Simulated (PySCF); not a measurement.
# Relatives of propionaldehyde: proton affinities (298 K, kJ/mol) at the best site tried

These are calculated values, ωB97X-D3(BJ)/def2-TZVP in PySCF (grid level 2) at geometries from PBE0-D3(BJ)/def2-SVP. Enthalpies at 298.15 K use unscaled PBE0-D3(BJ)/def2-SVP harmonic frequencies.

Starting point: propionaldehyde, `CCC=O` (C3H6O), 799 (`CCC=[OH+]`).

```jsonl
{"molecule": "ethyl formate, CCOC=O (C3H6O2)", "value": "806", "change": "8", "site or products": "CCOC=[OH+]"}
{"molecule": "methacrolein, C=C(C)C=O (C4H6O)", "value": "823", "change": "25", "site or products": "C=C(C)C=[OH+]"}
```

Gas phase, one low conformer a species, no spin-orbit coupling; the best conformer of a species may have been missed, which can turn small differences round.

Q: How does the value change on going from the starting point to butyraldehyde, `CCCC=O` (C4H8O)?

A: It rises by 3 to 802 (`CCCC=[OH+]`).

Differences come from unrounded values, so a last digit can differ from that of the printed terms.

Run times: 4 timed runs behind this (inputs of 10 to 13 atoms) took 3 to 14 min of wall time each, on one thread of various Arm Neoverse and Intel Xeon processors. The hosts were shared with other jobs, which can slow a run.
